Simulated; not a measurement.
Results of RPBE (PAW) for trigonal Se.

Numerical settings: plane-wave cutoff 520 eV, 12×12×8 k mesh (along the axes of the cell as run), Fermi–Dirac smearing 0.01 eV, scalar-relativistic PAW data made under PBE.

Cell (relaxed at this level, which lets the chains drift far apart):

```cif
data_Se3
_chemical_formula_sum 'Se3'
_space_group_name_H-M_alt 'P3121'
_space_group_IT_number 152
_space_group_name_Hall 'P 31 2"'
_cell_length_a 6.12796
_cell_length_b 6.12796
_cell_length_c 5.00412
_cell_angle_alpha 90.000
_cell_angle_beta 90.000
_cell_angle_gamma 120.000
loop_
_atom_site_label
_atom_site_type_symbol
_atom_site_symmetry_multiplicity
_atom_site_Wyckoff_symbol
_atom_site_fract_x
_atom_site_fract_y
_atom_site_fract_z
_atom_site_occupancy
Se1 Se 3 a 0.84054 0.84054 0.00000 1
```

Task: What does this level give for the band gap, smallest direct gap on the k points sampled and Γ–Γ gap?

Result: 
band gap: 1.85 eV (indirect)
smallest direct gap on the k points sampled: 1.96 eV
Γ–Γ gap: 3.01 eV

Note: RPBE has no dispersion term, and the relaxed cell has about twice the volume of real trigonal Se, with a very shallow energy minimum. The gaps are therefore those of nearly separate chains, not of the crystal at its real chain spacing.

Spin–orbit coupling is not included.

Static lattice: no zero-point or thermal effects.

It cost very roughly 22 core-minutes of CPU time.
